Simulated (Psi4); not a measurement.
# C2H7Si (SMILES C[SiH]C): a chain of runs

We compute a structure relaxation (doublet C2H7Si, UB3LYP/def2-SVPD), then the energy (singlet C2H7Si+, B3LYP/def2-SVPD), then a geometry optimisation (singlet C2H7Si+, B3LYP/def2-SVPD), then the energy (singlet C2H7Si−, B3LYP/def2-SVPD), then a geometry optimisation (singlet C2H7Si−, B3LYP/def2-SVPD) of C2H7Si. 

The calculation is run with Psi4 1.11.

## Step 1: The molecule

The species is C2H7Si (10 atoms), meant as a doublet with charge 0. As SMILES, `C[SiH]C`. Geometry: relaxed at PBE0-D4/def2-TZVP. The run starts from this shape.

Bond lengths: C1–Si2 1.877 Å, Si2–C3 1.877 Å, C1–H4 1.095 Å, C1–H5 1.092 Å, C1–H6 1.092 Å, Si2–H7 1.495 Å, C3–H8 1.092 Å, C3–H9 1.092 Å, C3–H10 1.095 Å. Some angles: C1–Si2–C3 111.8°, C1–Si2–H7 110.2°, C3–Si2–H7 110.2°, Si2–C1–H4 110.5°, Si2–C1–H5 111.1°, Si2–C1–H6 111.0°, Si2–C3–H8 111.0°, Si2–C3–H9 111.1°, Si2–C3–H10 110.5°, H4–C1–H5 108.0°.

## Step 2: A geometry optimisation at UB3LYP/def2-SVPD (density fitting) (run 1)

Input file run.py:

```python
import psi4

psi4.set_memory('1600 MB')
psi4.set_num_threads(1)
psi4.set_output_file('psi4.out', False)

m = psi4.geometry("""
0 2
C     -2.01312524     1.37761034    -1.65577803
Si     1.09509629     1.27821075     0.04969980
C      1.40784596    -1.63140056     2.05375435
H     -2.21797155    -0.27155364    -2.88939124
H     -2.16449230     3.07137187    -2.82419569
H     -3.58877888     1.37553165    -0.32200933
H      3.22595147     1.42107405    -1.79939722
H     -0.08220309    -1.71020214     3.48049758
H      3.22784119    -1.67165173     3.02469564
H      1.26668342    -3.33536661     0.88741539
units bohr
symmetry c1
""")

psi4.set_options(dict(reference='uks'))

e_tot, wfn = psi4.optimize("b3lyp/def2-SVPD", return_wfn=True)
print('E =', round(e_tot, 9))
print(m.to_string(dtype='xyz', units='Angstrom'))
for k, v in sorted(psi4.core.scalar_variables().items()):
    print(f'{k:45s} {v:18.10f}')
```

On the command line:

```console
$ python run.py
```

psi4.out:

```text
Psi4 1.11 release

gradient() will perform analytic gradient computation.

   => Loading Basis Set <=

    Name: DEF2-SVPD
    Role: ORBITAL
    Keyword: BASIS

         ---------------------------------------------------------
                                   SCF
                              UKS Reference
                        1 Threads,   1525 MiB Core
         ---------------------------------------------------------

  ==> Geometry <==

    Molecular point group: c1
    Full point group: C1

    Geometry (in Bohr), charge = 0, multiplicity = 2:

       Center              X                  Y                   Z               Mass
    ------------   -----------------  -----------------  -----------------  -----------------
         C           -2.403398621383     0.842552771819    -1.752680487103    12.000000000000
         SI           0.704822908617     0.743153181819    -0.047202657103    27.976926534650
         C            1.017572578617    -2.166458128181     1.956851892897    12.000000000000
[... 6 lines of this table left out ...]
         H            0.876410038617    -3.870424178181     0.790512932897     1.007825032230

  Running in c1 symmetry.

  Rotational constants: A =      0.63577  B =      0.19919  C =      0.16459 [cm^-1]
  Rotational constants: A =  19059.79122  B =   5971.48365  C =   4934.15701 [MHz]
  Nuclear repulsion =  105.428084918685201

  Charge       = 0
  Multiplicity = 2
  Electrons    = 33
  Nalpha       = 17
  Nbeta        = 16

  ==> Algorithm <==

  SCF Algorithm Type is DF.
  DIIS enabled.
  MOM disabled.
  Fractional occupation disabled.
  Guess Type is SAD.
  Energy threshold   = 1.00e-08
  Density threshold  = 1.00e-08
  Integral threshold = 1.00e-12

  ==> Primary Basis <==

  Basis Set: DEF2-SVPD
    Blend: DEF2-SVPD
    Number of shells: 54
    Number of basis functions: 120
    Number of Cartesian functions: 126
    Spherical Harmonics?: true
    Max angular momentum: 2

  ==> DFT Potential <==

   => LibXC <=

    Version 7.1.2

   => Composite Functional: B3LYP <=

    B3LYP Hyb-GGA Exchange-Correlation Functional

    Deriv               =              1
    GGA                 =           TRUE
    Meta                =          FALSE

    Exchange Hybrid     =           TRUE
    MP2 Hybrid          =          FALSE

   => Exchange Functionals <=

    0.0800   Slater exchange
    0.7200         Becke 88

   => Exact (HF) Exchange <=

    0.2000               HF

   => Correlation Functionals <=

    0.1900   Vosko, Wilk & Nusair (VWN5_RPA)
    0.8100   Lee, Yang & Parr

   => LibXC Density Thresholds  <==

    XC_HYB_GGA_XC_B3LYP:  1.00E-15

   => Molecular Quadrature <=

    Radial Scheme          =       TREUTLER
    Pruning Scheme         =           NONE
    Nuclear Scheme         =       TREUTLER

    Blocking Scheme        =         OCTREE
    BS radius alpha        =              1
    Pruning alpha          =              1
    Radial Points          =             75
    Spherical Points       =            302
    Total Points           =         216944
    Total Blocks           =           1633
    Max Points             =            256
    Max Functions          =            120
    Weights Tolerance      =       1.00E-15

   => Loading Basis Set <=

    Name: (DEF2-SVPD AUX)
    Role: JKFIT
    Keyword: DF_BASIS_SCF

  ==> Integral Setup <==

  DFHelper Memory: AOs need 0.047 GiB; user supplied 0.456 GiB.
  SCF_SUBTYPE=INCORE selected. In-core MEM_DF algorithm will be used.
  Using in-core AOs.

  ==> MemDFJK: Density-Fitted J/K Matrices <==

    J tasked:                   Yes
    K tasked:                   Yes
    wK tasked:                   No
    Memory [MiB]:               467
    Algorithm:                 Core
    Schwarz Cutoff:           1E-12
    Mask sparsity (%):       0.2500
    Fitting Condition:        1E-10

   => Auxiliary Basis Set <=

  Basis Set: (DEF2-SVPD AUX)
    Blend: DEF2-UNIVERSAL-JKFIT
    Number of shells: 130
    Number of basis functions: 404
    Number of Cartesian functions: 473
    Spherical Harmonics?: true
    Max angular momentum: 4

  Cached 100.0% of DFT collocation blocks in 0.661 [GiB].

  Minimum eigenvalue in the overlap matrix is 4.3786161740E-04.
  Reciprocal condition number of the overlap matrix is 4.8542203224E-05.
    Using symmetric orthogonalization.

  ==> Pre-Iterations <==

  SCF Guess: Superposition of Atomic Densities via on-the-fly atomic UHF (no occupation information).

   -------------------------
    Irrep   Nso     Nmo
   -------------------------
     A        120     120
   -------------------------
    Total     120     120
   -------------------------

  ==> Iterations <==

                           Total Energy        Delta E     RMS |[F,P]|

[... 2 lines left out ...]
   @DF-UKS iter   2:  -369.06477370126191    2.69267e-01   8.80013e-03 ADIIS/DIIS
[... 2 lines left out ...]
   @DF-UKS iter   5:  -369.75923131793616   -3.39775e-04   2.11167e-05 DIIS
[... 2 lines left out ...]
   @DF-UKS iter   8:  -369.75923639961565   -1.39871e-08   4.83412e-07 DIIS
[... 2 lines left out ...]
   @DF-UKS iter  11:  -369.75923640257372   -7.38964e-12   1.91063e-08 DIIS
[... 10 lines left out ...]
   @Spin Contamination Metric:   1.453942666E-03
[... 2 lines left out ...]
   @S   Expected:                5.000000000E-01
[... 47 lines left out ...]
  @DF-UKS Final Energy:  -369.75923640257770
[... 5 lines left out ...]
    Two-Electron Energy =                 269.3423481315629147
[... 2 lines left out ...]
    VV10 Nonlocal Energy =                  0.0000000000000000
[... 25 lines left out ...]
 Dipole Y            :          2.1623317           -2.4054871           -0.2431554
[... 122 lines left out ...]
	                                 ==> Convergence Check <==
[... 8 lines left out ...]
	  Convergence Criteria     1.00e-06 *    3.00e-04 *             o    1.20e-03 *             o~
[... 139 lines left out ...]
   @DF-UKS iter   0:  -369.72568236663943   -3.69726e+02   4.37983e-04
[... 2 lines left out ...]
   @DF-UKS iter   3:  -369.75973576347093   -2.14549e-04   9.31848e-06 DIIS
[... 2 lines left out ...]
   @DF-UKS iter   6:  -369.75973667176265   -1.39710e-09   1.33896e-07 DIIS
[... 2 lines left out ...]
   @DF-UKS iter   9:  -369.75973667206500   -2.16005e-12   5.52668e-09 DIIS
[... 10 lines left out ...]
   @S^2 Expected:                7.500000000E-01
[... 2 lines left out ...]
   @S   Observed:                5.000000000E-01
[... 12 lines left out ...]
    Nuclear Repulsion Energy =            104.5159966788745578
[... 2 lines left out ...]
    DFT Exchange-Correlation Energy =     -27.7106026152708083
[... 2 lines left out ...]
    Total Energy =                       -369.7597366720650029
[... 25 lines left out ...]
 Dipole Z            :          0.5770506           -0.5584756            0.0185749
[... 92 lines left out ...]
	Measures of convergence in internal coordinates in au.
[... 76 lines left out ...]
    Weights Tolerance      =       1.00E-15
[... 22 lines left out ...]
   @DF-UKS iter   1:  -369.75973963421114   -1.52590e-03   1.03480e-05 DIIS
[... 2 lines left out ...]
   @DF-UKS iter   4:  -369.75974077177671   -1.10990e-08   3.82620e-07 DIIS
[... 2 lines left out ...]
   @DF-UKS iter   7:  -369.75974077376054   -1.15392e-11   1.03032e-08 DIIS
[... 10 lines left out ...]
   @Spin Contamination Metric:   1.457534862E-03
[... 2 lines left out ...]
   @S   Expected:                5.000000000E-01
[... 9 lines left out ...]
  @DF-UKS Final Energy:  -369.75974077376225
[... 5 lines left out ...]
    Two-Electron Energy =                 268.3716977575745091
[... 2 lines left out ...]
    VV10 Nonlocal Energy =                  0.0000000000000000
[... 25 lines left out ...]
 Dipole Y            :          2.2184860           -2.4486223           -0.2301363
[... 91 lines left out ...]
	                                 ==> Convergence Check <==
[... 8 lines left out ...]
	  Convergence Criteria     1.00e-06 *    3.00e-04 *             o    1.20e-03 *             o
[... 91 lines left out ...]
   @DF-UKS iter   0:  -369.76003686038553   -3.69760e+02   1.44164e-05
[... 2 lines left out ...]
   @DF-UKS iter   3:  -369.75974143303142   -4.62817e-08   2.02532e-07 DIIS
[... 2 lines left out ...]
   @DF-UKS iter   6:  -369.75974143350885   -6.59384e-12   4.39070e-09 DIIS
[... 10 lines left out ...]
   @S^2 Expected:                7.500000000E-01
[... 2 lines left out ...]
   @S   Observed:                5.000000000E-01
[... 39 lines left out ...]
    Final Occupation by Irrep:
              A
    DOCC [    16 ]
    SOCC [     1 ]
    NA   [    17 ]
    NB   [    16 ]

  @DF-UKS Final Energy:  -369.75974143350885

   => Energetics <=

    Nuclear Repulsion Energy =            104.4601437779549400
    One-Electron Energy =                -714.8726774808330902
    Two-Electron Energy =                 268.3627712859826602
    DFT Exchange-Correlation Energy =     -27.7099790166133815
    Empirical Dispersion Energy =           0.0000000000000000
    VV10 Nonlocal Energy =                  0.0000000000000000
    Total Energy =                       -369.7597414335088502

  UHF NO Occupations:
  HONO-2 :   15  A 1.9999196
  HONO-1 :   16  A 1.9994802
  HONO-0 :   17  A 1.0000000
  LUNO+0 :   18  A 0.0005198
  LUNO+1 :   19  A 0.0000804
  LUNO+2 :   20  A 0.0000757
  LUNO+3 :   21  A 0.0000349

Computation Completed

Properties will be evaluated at   0.000000,   0.000000,   0.000000 [a0]

Properties computed using the SCF density matrix

 Multipole Moments:

 ------------------------------------------------------------------------------------
     Multipole            Electronic (a.u.)      Nuclear  (a.u.)        Total (a.u.)
 ------------------------------------------------------------------------------------

 L = 1.  Multiply by 2.5417464519 to convert [e a0] to [Debye]
 Dipole X            :          1.3070970           -1.5318546           -0.2247576
 Dipole Y            :          2.2137398           -2.4447953           -0.2310555
 Dipole Z            :          0.5902584           -0.5704094            0.0198489
 Magnitude           :                                                    0.3229499

 ------------------------------------------------------------------------------------

	total time  =          7 seconds =       0.12 minutes

         ------------------------------------------------------------
                                   SCF GRAD
         ------------------------------------------------------------

  ==> Geometry <==

    Molecular point group: c1
    Full point group: C1

    Geometry (in Bohr), charge = 0, multiplicity = 2:

       Center              X                  Y                   Z               Mass
    ------------   -----------------  -----------------  -----------------  -----------------
         C           -2.425892395223     0.852407776885    -1.773758750789    12.000000000000
         SI           0.709889322039     0.751336965153    -0.045207608095    27.976926534650
         C            1.031571664981    -2.188722202431     1.975635746251    12.000000000000
[... 6 lines of this table left out ...]
         H            0.886737477072    -3.908351338165     0.804524023058     1.007825032230

  Nuclear repulsion =  104.460143777954940

   => Molecular Quadrature <=

    Radial Scheme          =       TREUTLER
    Pruning Scheme         =           NONE
    Nuclear Scheme         =       TREUTLER

    Blocking Scheme        =         OCTREE
    BS radius alpha        =              1
    Pruning alpha          =              1
    Radial Points          =             75
    Spherical Points       =            302
    Total Points           =         217053
    Total Blocks           =           1632
    Max Points             =            256
    Max Functions          =            120
    Weights Tolerance      =       1.00E-15

  -Total Gradient:
     Atom            X                  Y                   Z
    ------   -----------------  -----------------  -----------------
       1        0.000023638490    -0.000008232398    -0.000044691493
       2        0.000011295774     0.000024079715     0.000008554024
       3        0.000036514208    -0.000018314345    -0.000031087819
[... 6 lines of this table left out ...]
      10        0.000001176918    -0.000005280151     0.000020930722

	total time  =          2 seconds =       0.03 minutes

    			-----------------------------------------

    			 OPTKING 3.0: for geometry optimizations

    			        with contributions from

    			-----------------------------------------

	                            ===> Fragment 1 <==

	 Z (Atomic Numbers)          Masses                          Geom
	       6.000000            12.000000         -2.42589240  0.85240778 -1.77375875
	      14.000000            27.976927          0.70988932  0.75133697 -0.04520761
	       6.000000            12.000000          1.03157166 -2.18872220  1.97563575
[... 6 lines of this table left out ...]
	       1.000000             1.007825          0.88673748 -3.90835134  0.80452402

	 - Coordinate -           - BOHR/RAD -       - ANG/DEG -
	 R(1,2)           =         3.582071           1.895550
	 R(1,4)           =         2.085570           1.103636
	 R(1,5)           =         2.078432           1.099859
[... 32 lines of this table left out ...]
	 D(7,2,3,10)      =        -1.100399         -63.048222

	        --- Internal Coordinate Step in ANG or DEG, aJ/ANG or AJ/DEG ---
	-------------------------------------------------------------------------------
	           Coordinate      Previous         Force          Change          New
	           ----------      --------        ------          ------        ------
	               R(1,2)       1.89555       -0.00011        0.00001       1.89556
	               R(1,4)       1.10364        0.00009        0.00000       1.10364
	               R(1,5)       1.09986        0.00015        0.00002       1.09988
[... 32 lines of this table left out ...]
	          D(7,2,3,10)     -63.04822        0.00000       -0.01837     -63.06659
	-------------------------------------------------------------------------------

	                                 ==> Convergence Check <==

	Measures of convergence in internal coordinates in au.

	Criteria marked as inactive (o), active & met (*), and active & unmet ( ).

	----------------------------------------------------------------------------------------------
	   Step    Total Energy     Delta E     Max Force     RMS Force      Max Disp      RMS Disp
	----------------------------------------------------------------------------------------------
	  Convergence Criteria     1.00e-06 *    3.00e-04 *             o    1.20e-03 *             o
	----------------------------------------------------------------------------------------------
	     4    -369.75974143   -6.60e-07 *    5.12e-05 *    1.86e-05 o    1.03e-03 *    4.35e-04 o  ~
	----------------------------------------------------------------------------------------------

Next Geometry in Ang
	Fragment 1 (Ang)

	    C  -1.2838666570   0.4511370972  -0.9386331135
	   Si   0.3753107564   0.3976744947  -0.0235344995
	    C   0.5458718954  -1.1582764737   1.0456046644
[... 6 lines of this table left out ...]
	    H   0.4689173146  -2.0679950829   0.4255192002

    Final optimized geometry and variables:
    Molecular point group: c1
    Full point group: C1

    Geometry (in Bohr), charge = 0, multiplicity = 2:

    C           -2.425892395223     0.852407776885    -1.773758750789
    SI           0.709889322039     0.751336965153    -0.045207608095
    C            1.031571664981    -2.188722202431     1.975635746251
[... 6 lines of this table left out ...]
    H            0.886737477072    -3.908351338165     0.804524023058

[set-up sections that repeat, and orbital energies of the middle runs, are left out above]
```

Standard output:

```text
Optimizer: Optimization complete!
E = -369.759741434
10
0 2 C2H7Si
C                    -1.283726971090     0.451074769725    -0.938632708144
Si                    0.375657251321     0.397590399493    -0.023922835953
C                     0.545884216281    -1.158221910014     1.045461413501
H                    -1.395452257032    -0.428068254103    -1.596384411841
H                    -1.365243775258     1.351367969287    -1.565144514142
H                    -2.129597928579     0.451502511057    -0.234636191285
H                     1.504907923600     0.467512501187    -1.008539281114
H                    -0.243853339807    -1.207185125381     1.810331808472
H                     1.517230556729    -1.184031865229     1.560736609808
H                     0.469241264713    -2.068210459449     0.425735778439

CURRENT ENERGY                                   -369.7597414335
CURRENT REFERENCE ENERGY                         -369.7597414335
DD SOLVATION ENERGY                                 0.0000000000
DFT FUNCTIONAL TOTAL ENERGY                      -369.7597414335
DFT TOTAL ENERGY                                 -369.7597414335
DFT VV10 ENERGY                                     0.0000000000
DFT XC ENERGY                                     -27.7099790166
GRID ELECTRONS ALPHA                               16.9999683722
GRID ELECTRONS BETA                                15.9999803652
GRID ELECTRONS TOTAL                               32.9999487375
NUCLEAR REPULSION ENERGY                          104.4601437780
ONE-ELECTRON ENERGY                              -714.8726774808
OPTIMIZATION ITERATIONS                             4.0000000000
PCM POLARIZATION ENERGY                             0.0000000000
PE ENERGY                                           0.0000000000
SCF ITERATION ENERGY                             -369.7597414335
SCF ITERATIONS                                      6.0000000000
SCF TOTAL ENERGY                                 -369.7597414335
TWO-ELECTRON ENERGY                               268.3627712860
XC GRID RADIAL POINTS                              75.0000000000
XC GRID SPHERICAL POINTS                          302.0000000000
XC GRID TOTAL POINTS                           217053.0000000000
```

Run time: 49 s. Hardware: 1 thread of Intel Xeon 6975P-C (Granite Rapids), shared host; peak memory 0.98 GiB.

Steps, from the record of the run:

| step | energy from the first frame kept (eV) | largest force (eV/Å) |
| --- | --- | --- |
| 0 | 0.0000 | 0.3147 |
| 1 | -0.0136 | 0.0569 |
| 2 | -0.0137 | 0.0136 |
| 3 | -0.0137 | 0.0026 |

After the run. Bond lengths: C1–Si2 1.896 Å, Si2–C3 1.896 Å, C1–H4 1.104 Å, C1–H5 1.100 Å, C1–H6 1.101 Å, Si2–H7 1.500 Å, C3–H8 1.101 Å, C3–H9 1.100 Å, C3–H10 1.104 Å. Some angles: C1–Si2–C3 112.0°, C1–Si2–H7 109.9°, C3–Si2–H7 109.9°, Si2–C1–H4 110.7°, Si2–C1–H5 111.3°, Si2–C1–H6 111.4°, Si2–C3–H8 111.4°, Si2–C3–H9 111.3°, Si2–C3–H10 110.7°, H4–C1–H5 107.8°.

## Step 3: The singlet cation: a single-point energy at B3LYP/def2-SVPD (density fitting) (run 2)

Input file c2h7si.inp:

```
memory 1600 mb

molecule {
  1 1
  C     -2.03561865     1.38746527    -1.67685604
  Si     1.10016264     1.28639515     0.05169535
  C      1.42184505    -1.65366532     2.07253823
  H     -2.24674830    -0.27387423    -2.91982717
  H     -2.18966346     3.08877247    -2.86079213
  H     -3.63408318     1.38827407    -0.34649640
  H      3.23413776     1.41852858    -1.80896112
  H     -0.07054348    -1.74619198     3.51793305
  H      3.25742297    -1.70243915     3.04626686
  H      1.27701077    -3.37329341     0.90142582
  units bohr
  symmetry c1
}

set globals {
  basis def2-SVPD
}

e_tot, wfn = energy("b3lyp", return_wfn=True)
```

On the command line:

```console
$ psi4 c2h7si.inp c2h7si.out -n 1
```

c2h7si.out (excerpt; [...] marks lines left out):

```text
[...]
  Running in c1 symmetry.
[...]
  Nuclear repulsion =  104.460140811263685
[...]
  Multiplicity = 1
[...]
  Nalpha       = 16
  Nbeta        = 16
[...]
    Number of basis functions: 120
[...]
   @DF-RKS iter   1:  -369.08575206107622    2.15541e-02   7.12351e-03 ADIIS/DIIS
[...]
   @DF-RKS iter   8:  -369.47581345342104   -2.89999e-08   2.07878e-07 DIIS
[...]
  @DF-RKS Final Energy:  -369.47581345342104
   => Energetics <=
    Nuclear Repulsion Energy =            104.4601408112636847
    One-Electron Energy =                -706.9602806120007017
    Two-Electron Energy =                 260.4924977530694150
    DFT Exchange-Correlation Energy =     -27.4681714057534840
    Empirical Dispersion Energy =           0.0000000000000000
    VV10 Nonlocal Energy =                  0.0000000000000000
    Total Energy =                       -369.4758134534210399
[...]
```

Wall time 8.4 s (1 thread of Intel Xeon 6975P-C (Granite Rapids), shared host); peak memory 0.92 GiB.

(Continued in part 2 of 3.)
